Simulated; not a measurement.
Program: an electronic-structure code.

The input (input.yaml):

```yaml
crystal:
  periodic: [false, false, false]
  atoms:
    - { symbol: Al, position_ang: [-0.052548, -0.024994, -0.029994] }
    - { symbol: O, position_ang: [-0.07695, -0.12217, 1.661712] }
    - { symbol: H, position_ang: [-0.839732, -0.17624, 2.244371] }
    - { symbol: H, position_ang: [1.33422, 0.053233, -0.744889] }
    - { symbol: Cl, position_ang: [-1.85469, -0.01123, -1.1291] }
basis:
  gaussian: { orbitals: def2-SVP }
hamiltonian:
  xc: b3lyp
md:
  timestep: 0.5
  n_steps: 25
  ensemble: nvt_langevin
  initial_velocities: maxwell_boltzmann
  seed: 553888
  friction: 0.001
```

Launched with:

```bash
$ dft run input.yaml --threads 1 --pin off --max-ram 2048MiB --backend cpu --events-out ev --progress --plain --runs-dir out
```

Q: Does this input run?

A: The program refused the input.

```
Error: invalid value for `md.temperature`: is required — the nvt_* ensembles, npt_langevin and the maxwell_boltzmann velocity draw need a target temperature in K
```

Time and hardware: the B3LYP/def2-SVP dynamics run behind this (5 atoms in its input) lasted 0.02 s of wall time on one thread of Arm Neoverse V2. The host was shared with other jobs. The program was a development build.
